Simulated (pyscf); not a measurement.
# Multi-bond step: HO–Si(F)(O–SiH₃)–O–SiH₃ + HF + HF → F–Si(F)(O–SiH₃)–O–SiH₃ + H₂O + HF

Gas phase, singlet surface, charge 0. Bonds broken: Si3–O7, H15–F16, H17–F18. Bonds formed: Si3–F16, O7–H17, H15–F18. Structures and frequencies: ωB97X-D3(BJ)/def2-SVP in PySCF.

Transition state (Å):

```xyz
18

Si    -1.4533    -0.0603     2.2209
O     -0.8642     0.5905     0.7913
Si    -0.6464     0.0893    -0.7535
F     -1.9321    -0.0925    -1.7138
O      0.0409     1.4724    -1.3967
Si    -0.0138     3.0313    -0.8044
O      0.7393    -0.8543    -1.2726
H     -1.4914     1.0577     3.2006
H     -2.8225    -0.6057     2.0291
H     -0.5366    -1.1211     2.7195
H     -1.4068     3.4206    -0.4468
H      0.8656     3.1762     0.3904
H      0.4880     3.9298    -1.8806
H      1.3333    -0.3235    -1.8221
H     -0.5657    -2.5442    -0.5249
F     -1.1485    -1.6848    -0.0697
H      0.6800    -2.0405    -1.3179
F      0.2577    -3.0916    -1.1200
```

One imaginary mode, 772i cm⁻¹; descent along it reached the two sides named, in the forms told below.

```json
[
 {"bond": "Si3–O7", "change": "breaks", "reactant side (Å)": "1.679", "saddle": "1.755", "product side": "2.059"},
 {"bond": "H15–F16", "change": "breaks", "reactant side (Å)": "0.948", "saddle": "1.134", "product side": "1.705"},
 {"bond": "H17–F18", "change": "breaks", "reactant side (Å)": "0.961", "saddle": "1.150", "product side": "1.773"},
 {"bond": "Si3–F16", "change": "forms", "reactant side (Å)": "2.9", "saddle": "1.966", "product side": "1.667"},
 {"bond": "O7–H17", "change": "forms", "reactant side (Å)": "1.565", "saddle": "1.189", "product side": "0.979"},
 {"bond": "H15–F18", "change": "forms", "reactant side (Å)": "1.590", "saddle": "1.154", "product side": "0.941"}
]
```

Electronic energies relative to the separated reactants (kJ/mol):

| level | barrier | reaction energy | reverse barrier |
|---|---|---|---|
| ωB97X-D3(BJ)/def2-TZVP | -11.0 | -34.5 | 23.5 |
| PBE/def2-TZVP | -28.1 | -37.7 | 9.7 |
| r²SCAN/def2-TZVP | -34.4 | -38.9 | 4.6 |
| B3LYP-D3(BJ)/def2-TZVP | -13.8 | -39.7 | 25.9 |
| PBE0-D3(BJ)/def2-TZVP | -22.6 | -35.9 | 13.2 |
| M06-2X/def2-TZVP | -24.0 | -36.0 | 12.0 |
| ωB97M-D3(BJ)/def2-TZVP | -12.4 | -37.5 | 25.2 |
| HF/def2-TZVP | 91.0 | -43.0 | 134.0 |

With ωB97M-D3(BJ)/def2-TZVP energies and thermal terms (ideal gas, 1 atm, RRHO with modes under 100 cm⁻¹ raised to 100, one conformer, R ln 2 for rigid chiral ones), in kJ/mol:

| T (K) | ΔH‡ | ΔG‡ | ΔH | ΔG |
|---|---|---|---|---|
| 298 | -12.8 | 81.7 | -35.4 | -36.2 |
| 600 | -15.4 | 178.9 | -37.6 | -36.2 |
| 900 | -12.6 | 275.6 | -39.8 | -35.0 |
| 1200 | -7.5 | 371.0 | -41.6 | -33.2 |

On the reactant side the descent ends in a bound adduct, 72.5 kJ/mol under the separated species and 61.5 kJ/mol under the saddle at ωB97X-D3(BJ)/def2-TZVP. On the product side the descent ends in an adduct with a O–Si contact (not fully relaxed), 31.1 kJ/mol under the separated species and 54.6 kJ/mol under the saddle at ωB97X-D3(BJ)/def2-TZVP. At ωB97X-D3(BJ), PBE, r²SCAN, B3LYP-D3(BJ), PBE0-D3(BJ), M06-2X, ωB97M-D3(BJ) the saddle lies under the separated reactants, which points to a path from their complex (located at ωB97X-D3(BJ) alone). What is counted as broken (O–Si) persists as a longer contact in the product adduct; parting that adduct is a step of its own. One saddle was located; it need not be the lowest between these sides.
